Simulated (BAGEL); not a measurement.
**FCI/STO-3G (density fitting with cc-pvqz-jkfit) run of S2F2 (Thio-thionyl fluoride)**

What is the vertical ionisation energy of S2F2 (Thio-thionyl fluoride) at FCI/STO-3G (density fitting with cc-pvqz-jkfit)? 

Program for the calculation: BAGEL 1.2.2.

## Step 1: The molecule

S2F2: 4 atoms, total charge 0, spin state singlet. As SMILES, `FS(F)=S`. The shape is that of a PBE0-D4/def2-TZVP optimisation.

Bond lengths: F1–S2 1.606 Å, S2–F3 1.606 Å, S2–S4 1.859 Å. Angles: F1–S2–F3 92.0°, F1–S2–S4 107.9°, F3–S2–S4 107.9°.

## Step 2: The energy at FCI/STO-3G (density fitting with cc-pvqz-jkfit)

job.json reads:

```json
{ "bagel": [

{
  "title": "molecule",
  "basis": "sto-3g",
  "df_basis": "cc-pvqz-jkfit",
  "angstrom": true,
  "geometry": [
    { "atom": "F", "xyz": [       0.734930,       0.336790,       1.199050 ] },
    { "atom": "S", "xyz": [      -0.480890,      -0.090070,       0.240730 ] },
    { "atom": "F", "xyz": [       0.313460,      -1.382440,      -0.286190 ] },
    { "atom": "S", "xyz": [      -0.567510,       1.135710,      -1.153590 ] }
  ]
},

{
  "title": "hf"
},

{
  "title": "fci",
  "nstate": 1,
  "ncore": 12
}

]}
```

Launch:

```console
$ BAGEL_NUM_THREADS=1 BAGEL job.json > job.out
```

Log:

```text
* using 1 threads per process

  ===============================================================
  ===============================================================

  *** Geometry ***

  { "atom" : "F", "xyz" : [      1.388816,      0.636441,      2.265876 ] },
  { "atom" : "S", "xyz" : [     -0.908750,     -0.170208,      0.454914 ] },
  { "atom" : "F", "xyz" : [      0.592354,     -2.612433,     -0.540821 ] },
  { "atom" : "S", "xyz" : [     -1.072438,      2.146181,     -2.179969 ] },

  Number of auxiliary basis functions:      508

  Since a DF basis is specified, we compute 2- and 3-index integrals:
    o Being stored without compression. Storage requirement is 0.003 GB

  Number of basis functions:       28
  Number of electrons      :       50

    * METHOD: MOLECULE                             0.15

  *** RHF ***

  === Nuclear Repulsion ===
   240.6710417106

[... 8 lines left out ...]
    * SCF iteration converged.
[... 1 line left out ...]
    * Permanent dipole moment:
[... 21 lines left out ...]
     guess   0:   closed 1111111111111...     open ................

  === FCI iteration ===

      0  0      -982.23497067     7.19e-04      0.94
      1  0      -982.33714640     3.26e-04      0.91
      2  0      -982.35309928     1.71e-04      0.92
[... 16 lines of this table left out ...]
     19  0      -982.35893694     8.88e-10      0.92
    ** throwing out 1 trial vectors **
     20  0      -982.35893694     4.56e-10      0.94
    ** throwing out 1 trial vectors **
     21  0      -982.35893694     2.30e-10      0.95
    ** throwing out 1 trial vectors **
     22  0      -982.35893694     1.09e-10      0.93
    ** throwing out 1 trial vectors **
     23  0 *    -982.35893694     5.23e-11      0.92

     * ci vector, state   0, <S^2> = -0.0000
       2222222222222...    -0.9352652512
       22222222222.22..     0.0742664778
       2222.222222222..     0.0611336535
       2222222222ab2a.b    -0.0548192938
       2222222222ba2b.a    -0.0548192938
       22222222222a2b..     0.0539253072
       22222222222b2a..     0.0539253072
       2222222222.22..2     0.0514702273
       222222222.2222..     0.0512206955

    * METHOD: FCI                                 22.54

  ===============================================================
```

Run time: 23 s. Hardware: 1 thread of Arm Neoverse V2, shared host; peak memory 0.8 GiB.

## Step 3: The doublet cation at the same level

input.json reads:

```json
{ "bagel": [

{
  "title": "molecule",
  "basis": "sto-3g",
  "df_basis": "cc-pvqz-jkfit",
  "angstrom": true,
  "geometry": [
    { "atom": "F", "xyz": [    0.734930,    0.336790,    1.199050 ] },
    { "atom": "S", "xyz": [   -0.480890,   -0.090070,    0.240730 ] },
    { "atom": "F", "xyz": [    0.313460,   -1.382440,   -0.286190 ] },
    { "atom": "S", "xyz": [   -0.567510,    1.135710,   -1.153590 ] }
  ]
},
{
  "title": "hf",
  "charge": 2
},
{
  "title": "fci",
  "nstate": 1,
  "charge": 1,
  "ncore": 12,
  "nspin": 1
}

]}
```

Launch:

```console
$ BAGEL_NUM_THREADS=1 BAGEL input.json > input.out
```

Log:

```text
* using 1 threads per process

  ===============================================================
  ===============================================================

  *** Geometry ***

  { "atom" : "F", "xyz" : [      1.388816,      0.636441,      2.265876 ] },
  { "atom" : "S", "xyz" : [     -0.908750,     -0.170208,      0.454914 ] },
  { "atom" : "F", "xyz" : [      0.592354,     -2.612433,     -0.540821 ] },
  { "atom" : "S", "xyz" : [     -1.072438,      2.146181,     -2.179969 ] },

  Number of auxiliary basis functions:      508

  Since a DF basis is specified, we compute 2- and 3-index integrals:
    o Being stored without compression. Storage requirement is 0.003 GB

  Number of basis functions:       28
  Number of electrons      :       50

    * METHOD: MOLECULE                             0.16

  *** RHF ***

  === Nuclear Repulsion ===
   240.6710417106

[... 8 lines left out ...]
    * SCF iteration converged.
[... 1 line left out ...]
    * Permanent dipole moment:
[... 53 lines left out ...]
     * ci vector, state   0, <S^2> = 0.7500
       222222222222a...    -0.9160499772
       22222222222aab..     0.1194078822
       22222222222baa..    -0.1111062983
       2222222222a22...     0.0980557651
       22222.222222a2..    -0.0634478194
       2222222222b2a..a    -0.0574294127
       222222222b22a..a    -0.0519743957

    * METHOD: FCI                                 96.51

  ===============================================================
```

Run time: 97 s. Hardware: 1 thread of Arm Neoverse V2, shared host; peak memory 2.5 GiB.

## Step 4: Results

At FCI/STO-3G (density fitting with cc-pvqz-jkfit), 12 core orbitals frozen:

```
                                          quantity          value
                        singlet S2F2: total energy  -982.35894 Eh
                      doublet cation: total energy  -982.18663 Eh
vertical ionisation energy (to the doublet cation)       4.689 eV
```

In words: Removing an electron at fixed nuclei costs 4.69 eV (452 kJ/mol). In a minimal basis such a difference can be off by several eV, whatever the method.
